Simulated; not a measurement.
System: C3H9BN, charge 0, multiplicity 2. SMILES: CB(C)[N]C
Structure (B3LYP-D3(BJ)/def2-TZVP minimum search):
```xyz
14

C      2.1765    -0.3520     0.1066
N      0.7848    -0.4099    -0.0011
B     -0.4968     0.0175    -0.0331
C     -1.7116    -0.9846    -0.2601
C     -0.7916     1.5809     0.1643
H      2.5563    -0.9297     0.9563
H      2.6825    -0.6833    -0.8067
H      2.4751     0.6959     0.2744
H     -2.2803    -0.6881    -1.1465
H     -1.4035    -2.0229    -0.3832
H     -2.4043    -0.9301     0.5850
H     -1.3259     1.9643    -0.7098
H     -1.4502     1.7217     1.0262
H      0.1013     2.1887     0.3131
```
Charge 0, spin multiplicity 2.

Wanted: enthalpy of formation at 298 K, in kcal/mol. Conventions: spin-orbit terms left out; valence correlation only; no dispersion term unless named; open shells spin-unrestricted; six Cartesian d functions in 6-31G* and its kin unless marked 5d; non-relativistic. CBS(X,Y): correlation extrapolated as X^-3; Hartree-Fock from the larger set. Ab initio and DFT rows: single points at B3LYP-D3(BJ) geometries, with unscaled harmonic terms from B3LYP/6-31G* at its own minima, enthalpies of formation by atomisation with measured atoms.

| species | coefficient | E at B3LYP/6-31G*, Eh | E at B3LYP/def2-TZVPD, Eh | H(298 K) - E, kcal/mol |
|---|---|---|---|---|
| C[N]B(C)C | +1 | -199.32975 | -199.41113 | 80.40 |
| B atom | -1 | -24.65435 | -24.66397 | - |
| C atom | -3 | -37.84628 | -37.85953 | - |
| H atom | -9 | -0.50027 | -0.50215 | - |
| N atom | -1 | -54.58449 | -54.60405 | - |

The atoms take no thermal term, since their enthalpies of formation at 0 K are used: the result is the sum of coefficient times E, plus the molecule's thermal term, plus number times (enthalpy of formation minus H(298) - H(0)) over the atoms. Measured values of the atoms (G2/97 table in ASE), kcal/mol:

```json
[
 {"atom": "B", "number": "1", "enthalpy of formation of the gas at 0 K": "136.20", "H(298) - H(0) of the element's standard state": "0.29"},
 {"atom": "C", "number": "3", "enthalpy of formation of the gas at 0 K": "169.98", "H(298) - H(0) of the element's standard state": "0.25"},
 {"atom": "H", "number": "9", "enthalpy of formation of the gas at 0 K": "51.63", "H(298) - H(0) of the element's standard state": "1.01"},
 {"atom": "N", "number": "1", "enthalpy of formation of the gas at 0 K": "112.53", "H(298) - H(0) of the element's standard state": "1.04"}
]
```

Coupled cluster is a level with limits of its own, used here on species with T1 under 0.025 (0.045 for open shells) and stable references: CCSD(T)/CBS(cc-pVTZ,cc-pVQZ). Value to compare with, CCSD(T)/CBS(cc-pVTZ,cc-pVQZ): 15.5 kcal/mol. 1 Eh = 627.5095 kcal/mol.

### Question
Work the quantity out at each level, and compare with CCSD(T)/CBS(cc-pVTZ,cc-pVQZ).

### Answer

- B3LYP/6-31G*: the sum of coefficient times E is -2.04964 Eh, or -1286.17 kcal/mol; the thermal terms add 80.40; the atoms' measured terms add 1212.17. Result: 6.4 kcal/mol. Its difference against CCSD(T)/CBS(cc-pVTZ,cc-pVQZ) is -9.1 kcal/mol.
- B3LYP/def2-TZVPD: the sum of coefficient times E is -2.04517 Eh, or -1283.36 kcal/mol; the thermal terms add 80.40; the atoms' measured terms add 1212.17. Result: 9.2 kcal/mol. Its difference against CCSD(T)/CBS(cc-pVTZ,cc-pVQZ) is -6.3 kcal/mol.
